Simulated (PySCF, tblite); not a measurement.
# C₄H₁₀S: protonation

What do calculations give for the protonation of C₄H₁₀S (`CC[C@H](C)S`)?

Computed with tblite 0.8.0 and PySCF 2.14.0 and routines of our own; the level stands in each step. Atoms count from 0.

### 1 The system as given

15 atoms, charge 0, multiplicity 1; geometry from: start built from the parent or by distance geometry.

### 2 Geometry optimisation with GFN2-xTB

What the job is given:

```
{"job": {"kind": "relax", "xc": "GFN2-xTB", "basis": "xTB"}, "charge": 0, "multiplicity": 1}
C      2.069400    -0.020400     0.174100
C      0.677700    -0.638300    -0.088700
C     -0.471500     0.313600     0.124600
C     -1.822000    -0.409400     0.022600
S     -0.486900     1.638900    -1.130600
H      2.823200    -0.781700     0.119300
H      2.099100     0.453000     1.159900
H      2.301400     0.756600    -0.563700
H      0.677300    -1.099100    -1.069700
H      0.567200    -1.481000     0.647500
H     -0.419500     0.798900     1.095900
H     -1.877300    -1.205000     0.816900
H     -2.678400     0.253100     0.223900
H     -1.946500    -0.919800    -0.934800
H     -1.522000     2.356600    -0.641100
```

Launch:

```console
$ OMP_NUM_THREADS=1 python redox_run.py task.json out
```

The driver reads the jobs from task.json and runs them one after another.

The log of the run:

```text
step      E/eV     max force
  0    -459.97842    1.572
  1    -460.05986    0.443
  2    -460.07226    0.220
  3    -460.07829    0.218
  4    -460.08311    0.203
  5    -460.08718    0.196
  6    -460.08978    0.131
  7    -460.09176    0.149
  8    -460.09368    0.147
  9    -460.09555    0.148
 10    -460.09684    0.083
 11    -460.09765    0.076
 12    -460.09839    0.076
 13    -460.09920    0.090
 14    -460.09986    0.067
 15    -460.10032    0.050
 16    -460.10068    0.065
 17    -460.10106    0.082
 18    -460.10142    0.058
 19    -460.10169    0.042
 20    -460.10192    0.044
 21    -460.10218    0.069
 22    -460.10244    0.067
 23    -460.10262    0.036
 24    -460.10272    0.025
 25    -460.10281    0.032
 26    -460.10293    0.047
 27    -460.10306    0.043
 28    -460.10319    0.026
 29    -460.10329    0.029
 30    -460.10339    0.034
 31    -460.10349    0.035
 32    -460.10356    0.021
 33    -460.10361    0.018
 34    -460.10367    0.024
 35    -460.10375    0.031
 36    -460.10383    0.027
 37    -460.10388    0.018
 38    -460.10392    0.015
 39    -460.10396    0.021
 40    -460.10400    0.025
 41    -460.10405    0.018
 42    -460.10409    0.013
 43    -460.10412    0.012
 44    -460.10414    0.014
 45    -460.10417    0.015
 46    -460.10420    0.011
 47    -460.10422    0.010
 48    -460.10424    0.017
 49    -460.10428    0.019
 50    -460.10432    0.018
 51    -460.10435    0.011
 52    -460.10437    0.009
```

The steps of the relaxation: (not every step is listed)

```csv
step,energy from step 0 (eV),largest force (eV/Å)
0,0.0000,1.5717
1,-0.0814,0.4433
2,-0.0938,0.2205
3,-0.0999,0.2178
4,-0.1047,0.2034
5,-0.1088,0.1960
6,-0.1114,0.1314
7,-0.1133,0.1492
8,-0.1153,0.1474
11,-0.1192,0.0757
14,-0.1214,0.0670
17,-0.1226,0.0820
20,-0.1235,0.0441
23,-0.1242,0.0360
26,-0.1245,0.0473
29,-0.1249,0.0291
32,-0.1251,0.0215
35,-0.1253,0.0314
38,-0.1255,0.0153
41,-0.1256,0.0177
44,-0.1257,0.0137
47,-0.1258,0.0105
48,-0.1258,0.0165
49,-0.1259,0.0193
50,-0.1259,0.0177
51,-0.1259,0.0110
52,-0.1259,0.0090
```

Close pairs (by a distance rule), those that changed most:

```csv
bond,before (Å),after (Å),change (Å)
C3–H11,1.126,1.089,-0.037
C1–H9,1.124,1.093,-0.031
C2–S4,1.825,1.848,+0.023
C0–C1,1.545,1.523,-0.022
S4–H14,1.351,1.331,-0.021
C1–C2,1.507,1.525,+0.017
C2–C3,1.535,1.520,-0.015
C0–H5,1.073,1.087,+0.014
```

The next job starts from the end point, and lists it.

### 3 Vibrational analysis with GFN2-xTB

What the job is given:

```
{"job": {"kind": "ir", "xc": "GFN2-xTB", "basis": "xTB"}, "charge": 0, "multiplicity": 1}
C      2.032701     0.000309     0.175923
C      0.682162    -0.665848    -0.053461
C     -0.487718     0.291018     0.147304
C     -1.826530    -0.422657     0.055314
S     -0.397623     1.609187    -1.144787
H      2.836722    -0.716822     0.030327
H      2.097453     0.392198     1.189077
H      2.174401     0.822811    -0.521200
H      0.639674    -1.070036    -1.067667
H      0.563756    -1.497997     0.645900
H     -0.389360     0.800688     1.110278
H     -1.885434    -1.202947     0.812340
H     -2.651583     0.270118     0.210738
H     -1.940313    -0.880138    -0.925274
H     -1.457134     2.286096    -0.708638
```

The log of the run:

```text
mode    cm-1     km/mol
  1      88.8      4.89
  2     150.7     32.45
  3     203.6      1.35
  4     214.4      1.56
  5     236.0      0.86
  6     313.8      0.76
  7     357.3      1.75
  8     451.1      0.49
  9     640.2      1.93
 10     810.7      5.92
 11     843.2     11.22
 12     898.4      0.53
 13     986.6      5.79
 14    1021.3     10.54
 15    1075.1      0.45
 16    1083.6      1.51
 17    1125.7      1.16
 18    1171.0      5.50
 19    1222.0     18.07
 20    1267.0     12.07
 21    1284.0      4.45
 22    1351.8      0.18
 23    1411.7      3.08
 24    1417.7      7.68
 25    1479.3      0.41
 26    1490.1      6.64
 27    1494.5      1.72
 28    1500.1      3.27
 29    1501.8      3.47
 30    2438.6    135.74
 31    2930.7     21.42
 32    2958.6     39.74
 33    2979.5     21.89
 34    3018.1     38.68
 35    3026.0     21.26
 36    3029.5     43.06
 37    3037.2     20.24
 38    3039.6     48.23
 39    3044.0     20.82
ZPE 338.502  H(298)-E 360.521  G(298)-E 257.132 kJ/mol  S 346.77 J/(mol K)
```

The strongest bands and the atoms that carry them (share of the mass-weighted mode):

```csv
cm⁻¹,km/mol,atoms
151,32.5,H14 85 %
2439,135.7,H14 97 %
2931,21.4,H10 92 %
2959,39.7,H9 84 %
2980,21.9,H8 84 %
3018,38.7,H11 82 %
3030,43.1,H6 87 %
3040,48.2,"H5 67 %, H7 23 %"
```

### 4 Relaxing the molecule at PBE0-D3(BJ)/def2-SVP

The job, as its differences from that of step 3:

```diff
@@ -1,2 +1,2 @@
-{"job": {"kind": "ir", "xc": "GFN2-xTB", "basis": "xTB"}, "charge": 0, "multiplicity": 1}
+{"job": {"xc": "PBE0", "basis": "def2-SVP", "d3": "d3bj", "grid": 1, "kind": "geom"}, "charge": 0, "multiplicity": 1}
 C      2.032701     0.000309     0.175923
```

The log of the run:

```text
step   0  E = -556.07677144  max force = 0.015473
step   1  E = -556.07833089  max force = 0.002770
step   2  E = -556.07836758  max force = 0.000193
step   3  E = -556.07836726  max force = 0.000086
optimisation converged
```

Run time: 19 s. Hardware: 1 thread of Arm Neoverse V2, shared host; peak memory 0.5 GiB.

Along the way:

```csv
step,energy from step 0 (eV),largest force component (eV/Å)
0,0.0000,0.7957
1,-0.0424,0.1424
2,-0.0434,0.0099
3,-0.0434,0.0044
```

Close pairs (by a distance rule), those that changed most:

```csv
bond,before (Å),after (Å),change (Å)
S4–H14,1.331,1.350,+0.019
C3–H11,1.089,1.103,+0.014
C0–H6,1.088,1.102,+0.014
C0–H5,1.087,1.100,+0.013
C0–H7,1.087,1.100,+0.013
C3–H13,1.088,1.101,+0.013
C1–H8,1.093,1.105,+0.012
C3–H12,1.088,1.100,+0.012
```

The end geometry stands in the next job.

```csv
at the end point,value
point group (found at 0.08 Å tolerance),C1
"rotational constants (GHz, main isotopes)","4.516, 3.117, 2.007"
dipole moment (D),1.57
```

### 5 Harmonic vibrations (C4H10S): PBE0-D3(BJ)/def2-SVP

What the job is given:

```
{"job": {"xc": "PBE0", "basis": "def2-SVP", "d3": "d3bj", "grid": 2, "kind": "hessian"}, "charge": 0, "multiplicity": 1}
C      2.047191     0.011061     0.159588
C      0.688855    -0.631105    -0.070815
C     -0.505902     0.296908     0.136413
C     -1.826345    -0.450590     0.069947
S     -0.423786     1.623851    -1.132069
H      2.857851    -0.718798     0.016038
H      2.129896     0.406718     1.184504
H      2.220602     0.849830    -0.531058
H      0.632877    -1.054899    -1.089460
H      0.560498    -1.483919     0.618315
H     -0.402848     0.782954     1.121594
H     -1.864090    -1.234109     0.845166
H     -2.681889     0.222511     0.230136
H     -1.952805    -0.928220    -0.913700
H     -1.489703     2.322563    -0.687028
```

The log of the run:

```text
coarse grid: 12168 points
cycle   1  E = -555.9859277897  dE =  1.869e-01  |g| = 3.307e-01  |ddm| = 3.634e+00
cycle   2  E = -555.9865269313  dE = -5.991e-04  |g| = 3.461e-01  |ddm| = 7.966e-01
cycle   3  E = -556.0190967381  dE = -3.257e-02  |g| = 2.737e-02  |ddm| = 3.851e-01
cycle   4  E = -556.0192316183  dE = -1.349e-04  |g| = 1.653e-02  |ddm| = 6.085e-02
cycle   5  E = -556.0193027824  dE = -7.116e-05  |g| = 4.100e-03  |ddm| = 2.366e-02
cycle   6  E = -556.0193068194  dE = -4.037e-06  |g| = 8.707e-04  |ddm| = 4.644e-03
final grid: 110304 points
cycle   7  E = -556.0784450378  dE = -2.480e-05  |g| = 7.871e-03  |ddm| = 3.068e-02
cycle   8  E = -556.0784371055  dE =  7.932e-06  |g| = 9.532e-03  |ddm| = 1.864e-02
cycle   9  E = -556.0784617205  dE = -2.462e-05  |g| = 8.578e-04  |ddm| = 1.101e-02
cycle  10  E = -556.0784619146  dE = -1.941e-07  |g| = 1.464e-04  |ddm| = 1.093e-03
cycle  11  E = -556.0784619196  dE = -5.049e-09  |g| = 3.105e-05  |ddm| = 1.623e-04
cycle  12  E = -556.0784619199  dE = -2.433e-10  |g| = 1.066e-05  |ddm| = 5.188e-05
cycle  13  E = -556.0784619199  dE = -3.229e-11  |g| = 1.762e-06  |ddm| = 1.636e-05
converged SCF energy = -556.0784619199

mode    cm-1
  1      95.4
  2     195.1
  3     215.9
  4     234.9
  5     263.4
  6     326.8
  7     369.8
  8     460.5
  9     644.7
 10     793.2
 11     853.3
 12     904.8
 13     969.5
 14    1009.4
 15    1065.7
 16    1085.3
 17    1144.0
 18    1184.3
 19    1245.7
 20    1304.0
 21    1313.2
 22    1380.1
 23    1393.5
 24    1405.3
 25    1452.6
 26    1461.4
 27    1464.6
 28    1466.6
 29    1476.6
 30    2716.4
 31    3045.5
 32    3048.8
 33    3056.8
 34    3071.8
 35    3098.6
 36    3140.9
 37    3148.6
 38    3157.9
 39    3160.0
ZPE 345.868  H(298)-E 367.334  G(298)-E 265.299 kJ/mol  S 342.23 J/(mol K)
```

It took 4.9 min on 1 thread of Arm Neoverse V2, shared host; peak memory 1.7 GiB.

Zero-point energy 345.87 kJ/mol (xTB gave 338.50).

### 6 Single point (C4H10S): wB97X-D3(BJ)/def2-TZVP

Geometry: PBE0-D3(BJ)/def2-SVP.

The job, as its differences from that of step 5:

```diff
@@ -1,2 +1,2 @@
-{"job": {"xc": "PBE0", "basis": "def2-SVP", "d3": "d3bj", "grid": 2, "kind": "hessian"}, "charge": 0, "multiplicity": 1}
+{"job": {"kind": "sp", "xc": "wB97X", "basis": "def2-TZVP", "d3": "d3bj", "grid": 2}, "charge": 0, "multiplicity": 1}
 C      2.047191     0.011061     0.159588
```

The log of the run:

```text
coarse grid: 12168 points
cycle   1  E = -556.8067792469  dE =  4.259e-01  |g| = 2.863e-01  |ddm| = 2.561e+00
cycle   2  E = -556.8271782565  dE = -2.040e-02  |g| = 1.835e-01  |ddm| = 4.660e-01
cycle   3  E = -556.8347012471  dE = -7.523e-03  |g| = 3.809e-02  |ddm| = 1.601e-01
cycle   4  E = -556.8351180817  dE = -4.168e-04  |g| = 1.373e-02  |ddm| = 4.528e-02
cycle   5  E = -556.8351752117  dE = -5.713e-05  |g| = 3.985e-03  |ddm| = 1.673e-02
cycle   6  E = -556.8351811808  dE = -5.969e-06  |g| = 1.010e-03  |ddm| = 6.215e-03
final grid: 110304 points
cycle   7  E = -556.8256939297  dE = -4.752e-05  |g| = 3.518e-03  |ddm| = 3.593e-02
cycle   8  E = -556.8256955284  dE = -1.599e-06  |g| = 2.685e-03  |ddm| = 5.424e-03
cycle   9  E = -556.8256971571  dE = -1.629e-06  |g| = 2.935e-04  |ddm| = 1.981e-03
cycle  10  E = -556.8256971881  dE = -3.106e-08  |g| = 1.717e-04  |ddm| = 6.965e-04
cycle  11  E = -556.8256971962  dE = -8.034e-09  |g| = 2.617e-05  |ddm| = 1.852e-04
converged SCF energy = -556.8256971962
```

It took 11 s on 1 thread of Arm Neoverse V2, shared host; peak memory 0.75 GiB.

### 7 Geometry optimisation with GFN2-xTB

This step treats C4H11S+, `CC[C@H](C)[SH2+]`.

What the job is given:

```
{"job": {"kind": "relax", "xc": "GFN2-xTB", "basis": "xTB"}, "charge": 1, "multiplicity": 1}
C      2.063400     0.004900     0.154300
C      0.678100    -0.622500    -0.093800
C     -0.488500     0.289300     0.139600
C     -1.828800    -0.436000     0.049300
S     -0.427000     1.620000    -1.120700
H      2.846900    -0.720500     0.007300
H      2.130300     0.412500     1.173500
H      2.232000     0.858800    -0.526000
H      0.641900    -1.061700    -1.090700
H      0.551100    -1.486600     0.623600
H     -0.409800     0.779000     1.114700
H     -1.872500    -1.240800     0.845000
H     -2.693100     0.224900     0.246700
H     -1.945400    -0.930100    -0.922600
H     -1.497200     2.339500    -0.686500
H     -0.012500     2.082700    -2.344400
```

The log of the run:

```text
step      E/eV     max force
  0    -459.83970    2.872
  1    -460.11956    2.386
  2    -460.45134    2.508
  3    -460.69796    1.879
  4    -460.91040    1.997
  5    -461.02062    1.472
  6    -461.13396    0.731
  7    -461.17868    0.692
  8    -461.21626    0.590
  9    -461.25416    0.591
 10    -461.29516    0.614
 11    -461.33551    0.580
 12    -461.37461    0.552
 13    -461.41625    0.622
 14    -461.45784    0.627
 15    -461.48560    0.531
 16    -461.50749    0.478
 17    -461.52442    0.391
 18    -461.54190    0.347
 19    -461.55179    0.327
 20    -461.56261    0.255
 21    -461.57015    0.242
 22    -461.57891    0.268
 23    -461.58655    0.235
 24    -461.59164    0.125
 25    -461.59430    0.105
 26    -461.59597    0.089
 27    -461.59709    0.078
 28    -461.59770    0.052
 29    -461.59809    0.051
 30    -461.59848    0.051
 31    -461.59891    0.058
 32    -461.59924    0.041
 33    -461.59943    0.036
 34    -461.59959    0.035
 35    -461.59984    0.054
 36    -461.60018    0.063
 37    -461.60056    0.048
 38    -461.60088    0.051
 39    -461.60116    0.050
 40    -461.60146    0.053
 41    -461.60175    0.046
 42    -461.60197    0.036
 43    -461.60211    0.027
 44    -461.60225    0.034
 45    -461.60241    0.034
 46    -461.60257    0.029
 47    -461.60268    0.024
 48    -461.60276    0.023
 49    -461.60284    0.019
 50    -461.60291    0.022
 51    -461.60296    0.018
 52    -461.60300    0.016
 53    -461.60304    0.018
 54    -461.60309    0.018
 55    -461.60314    0.018
 56    -461.60316    0.013
 57    -461.60318    0.010
 58    -461.60320    0.010
 59    -461.60322    0.014
 60    -461.60323    0.012
 61    -461.60325    0.009
```

The steps of the relaxation: (not every step is listed)

```csv
step,energy from step 0 (eV),largest force (eV/Å)
0,0.0000,2.8723
1,-0.2799,2.3863
2,-0.6116,2.5084
3,-0.8583,1.8787
4,-1.0707,1.9975
5,-1.1809,1.4718
6,-1.2943,0.7305
7,-1.3390,0.6918
8,-1.3766,0.5895
12,-1.5349,0.5523
16,-1.6678,0.4781
20,-1.7229,0.2551
24,-1.7519,0.1246
28,-1.7580,0.0525
32,-1.7595,0.0413
36,-1.7605,0.0634
40,-1.7618,0.0531
44,-1.7626,0.0337
48,-1.7631,0.0230
52,-1.7633,0.0156
56,-1.7635,0.0126
57,-1.7635,0.0100
58,-1.7635,0.0099
59,-1.7635,0.0143
60,-1.7635,0.0116
61,-1.7636,0.0094
```

Close pairs (by a distance rule), those that changed most:

```csv
bond,before (Å),after (Å),change (Å)
C2–S4,1.834,1.888,+0.054
C3–H11,1.133,1.089,-0.044
C1–H9,1.130,1.092,-0.038
C1–C2,1.499,1.519,+0.020
S4–H15,1.372,1.353,-0.020
C0–C1,1.541,1.523,-0.018
C3–H12,1.106,1.088,-0.018
C2–C3,1.527,1.511,-0.016
```

The end geometry stands in the next job.

### 8 Infrared spectrum with GFN2-xTB

What the job is given:

```
{"job": {"kind": "ir", "xc": "GFN2-xTB", "basis": "xTB"}, "charge": 1, "multiplicity": 1}
C      2.061950     0.049158     0.137554
C      0.712370    -0.621004    -0.081626
C     -0.457571     0.301142     0.216385
C     -1.812841    -0.315314    -0.039569
S     -0.245777     1.850366    -0.841766
H      2.862577    -0.665555    -0.027031
H      2.148883     0.422823     1.154481
H      2.212692     0.879443    -0.552147
H      0.640355    -1.000394    -1.103298
H      0.624343    -1.477910     0.589692
H     -0.382066     0.694492     1.233022
H     -1.931134    -1.174128     0.618806
H     -2.627283     0.372142     0.178604
H     -1.907552    -0.673493    -1.062788
H     -1.540659     2.236257    -0.813198
H     -0.389252     1.235396    -2.037814
```

The log of the run:

```text
mode    cm-1     km/mol
  1      98.2      4.15
  2     137.1     40.30
  3     208.7      1.70
  4     227.7      0.69
  5     236.9      0.55
  6     313.8      2.25
  7     358.3      0.64
  8     441.1      2.11
  9     539.5     18.28
 10     721.1      9.59
 11     742.4     23.66
 12     825.9     15.04
 13     881.1      7.28
 14     975.3     10.67
 15    1003.5     17.27
 16    1059.4      9.96
 17    1086.6      0.13
 18    1094.9      5.66
 19    1125.4      2.05
 20    1155.3     13.26
 21    1198.4     19.87
 22    1236.4     10.95
 23    1255.0      0.61
 24    1332.0      1.26
 25    1416.6     16.99
 26    1425.1     17.90
 27    1461.0      2.53
 28    1465.8      5.01
 29    1475.1     31.51
 30    1481.1      5.20
 31    1493.3     18.03
 32    2291.4     37.01
 33    2303.7     41.52
 34    2969.8      0.44
 35    2985.2      7.66
 36    2996.3      9.01
 37    3014.6     42.51
 38    3038.3      4.01
 39    3044.0      7.76
 40    3052.0      3.46
 41    3055.5     12.39
 42    3073.5      1.08
ZPE 360.653  H(298)-E 383.237  G(298)-E 279.021 kJ/mol  S 349.54 J/(mol K)
```

The strongest bands and the atoms that carry them (share of the mass-weighted mode):

```csv
cm⁻¹,km/mol,atoms
137,40.3,"H15 44 %, H14 43 %"
540,18.3,"C2 54 %, S4 22 %"
742,23.7,"H14 52 %, H15 32 %"
1198,19.9,"H10 50 %, C1 11 %"
1475,31.5,"H11 45 %, H12 22 %, H13 19 %"
2291,37.0,"H15 78 %, H14 19 %"
2304,41.5,"H14 78 %, H15 19 %"
3015,42.5,H7 84 %
```

### 9 Geometry optimisation at PBE0-D3(BJ)/def2-SVP

This step treats C4H11S+, `CC[C@H](C)[SH2+]`.

The job, as its differences from that of step 8:

```diff
@@ -1,2 +1,2 @@
-{"job": {"kind": "ir", "xc": "GFN2-xTB", "basis": "xTB"}, "charge": 1, "multiplicity": 1}
+{"job": {"xc": "PBE0", "basis": "def2-SVP", "d3": "d3bj", "grid": 1, "kind": "geom"}, "charge": 1, "multiplicity": 1}
 C      2.061950     0.049158     0.137554
```

The log of the run:

```text
step   0  E = -556.39590469  max force = 0.016022
step   1  E = -556.39803596  max force = 0.003643
step   2  E = -556.39810960  max force = 0.000361
step   3  E = -556.39811593  max force = 0.000317
optimisation converged
```

Run time: 21 s. Hardware: 1 thread of Arm Neoverse V2, shared host; peak memory 0.57 GiB.

Step by step:

```csv
step,energy from step 0 (eV),largest force component (eV/Å)
0,0.0000,0.8239
1,-0.0580,0.1873
2,-0.0600,0.0186
3,-0.0602,0.0163
```

Distances of close pairs at the start and the end, largest changes first:

```csv
bond,before (Å),after (Å),change (Å)
C0–H6,1.087,1.101,+0.014
C0–H7,1.090,1.103,+0.013
C0–H5,1.086,1.098,+0.013
C3–H13,1.088,1.101,+0.013
C3–H11,1.089,1.101,+0.012
C1–H8,1.092,1.104,+0.012
C3–H12,1.088,1.100,+0.012
C2–H10,1.093,1.104,+0.011
```

The end geometry stands in the next job.

```csv
at the end point,value
point group (found at 0.08 Å tolerance),C1
"rotational constants (GHz, main isotopes)","4.305, 3.125, 1.980"
```

### 10 Harmonic vibrations (C₄H₁₁S+): PBE0-D3(BJ)/def2-SVP

What the job is given:

```
{"job": {"xc": "PBE0", "basis": "def2-SVP", "d3": "d3bj", "grid": 2, "kind": "hessian"}, "charge": 1, "multiplicity": 1}
C      2.086942     0.043752     0.155227
C      0.730806    -0.597834    -0.087274
C     -0.476746     0.286975     0.189276
C     -1.822119    -0.356193    -0.058052
S     -0.266122     1.847332    -0.835954
H      2.885988    -0.697766     0.019914
H      2.172357     0.440235     1.178466
H      2.301865     0.866717    -0.546796
H      0.657135    -1.007000    -1.110122
H      0.600363    -1.464570     0.582613
H     -0.410531     0.716686     1.204211
H     -1.907702    -1.226624     0.610667
H     -2.664578     0.312381     0.171202
H     -1.918748    -0.725182    -1.090626
H     -1.523216     2.354390    -0.734920
H     -0.476428     1.319855    -2.072323
```

The log of the run:

```text
coarse grid: 12792 points
cycle   1  E = -556.2978251377  dE =  5.097e-01  |g| = 3.632e-01  |ddm| = 3.679e+00
cycle   2  E = -556.3033844608  dE = -5.559e-03  |g| = 3.574e-01  |ddm| = 1.060e+00
cycle   3  E = -556.3389932142  dE = -3.561e-02  |g| = 3.278e-02  |ddm| = 4.582e-01
cycle   4  E = -556.3392445760  dE = -2.514e-04  |g| = 1.326e-02  |ddm| = 4.900e-02
cycle   5  E = -556.3392875346  dE = -4.296e-05  |g| = 4.045e-03  |ddm| = 1.828e-02
cycle   6  E = -556.3392917488  dE = -4.214e-06  |g| = 9.717e-04  |ddm| = 5.115e-03
final grid: 115672 points
cycle   7  E = -556.3981803895  dE = -2.587e-05  |g| = 7.633e-03  |ddm| = 2.970e-02
cycle   8  E = -556.3981748297  dE =  5.560e-06  |g| = 8.859e-03  |ddm| = 1.666e-02
cycle   9  E = -556.3981961584  dE = -2.133e-05  |g| = 6.934e-04  |ddm| = 9.389e-03
cycle  10  E = -556.3981962867  dE = -1.283e-07  |g| = 1.434e-04  |ddm| = 8.906e-04
cycle  11  E = -556.3981962916  dE = -4.946e-09  |g| = 2.609e-05  |ddm| = 1.552e-04
cycle  12  E = -556.3981962918  dE = -1.887e-10  |g| = 7.665e-06  |ddm| = 4.398e-05
cycle  13  E = -556.3981962918  dE = -1.501e-11  |g| = 1.898e-06  |ddm| = 1.057e-05
converged SCF energy = -556.3981962918

mode    cm-1
  1      99.7
  2     170.9
  3     216.3
  4     239.8
  5     255.3
  6     319.8
  7     356.7
  8     444.9
  9     523.2
 10     758.1
 11     775.0
 12     816.3
 13     862.3
 14     966.7
 15     996.8
 16    1056.2
 17    1101.2
 18    1143.5
 19    1176.7
 20    1183.0
 21    1260.7
 22    1298.6
 23    1304.9
 24    1382.8
 25    1403.1
 26    1412.5
 27    1448.1
 28    1458.9
 29    1462.6
 30    1468.4
 31    1475.2
 32    2646.1
 33    2670.6
 34    3057.2
 35    3063.4
 36    3065.5
 37    3093.9
 38    3118.4
 39    3148.8
 40    3166.3
 41    3173.2
 42    3180.7
ZPE 372.172  H(298)-E 394.362  G(298)-E 291.043 kJ/mol  S 346.53 J/(mol K)
```

Wall time 5.8 min (1 thread of Arm Neoverse V2, shared host); peak memory 1.9 GiB.

Zero-point energy 372.17 kJ/mol (xTB gave 360.65).

(Continued in part 2 of 2.)
